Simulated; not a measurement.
Input:

Input:
```yaml
crystal:
  periodic: [false, false, false]
  atoms:
    - {symbol: C, position_ang: [-0.00000000, -0.00000000, -0.71905699]}
    - {symbol: N, position_ang: [0.00000000, 0.00000000, 0.41165659]}
    - {symbol: H, position_ang: [0.00000000, 0.00000000, 1.43274585]}
basis:
  gaussian:
    orbitals: def2-TZVPD
hamiltonian:
  xc: {name: BHLYP}
total_charge: 1
magnetization: {spin_polarized: true, initial_magnetization: 1}
output: {forces: true}
```

Problem. What final total energy does it print?

Solution. -92.94416 Eh (BHLYP/def2-TZVPD). The basis has 83 functions.
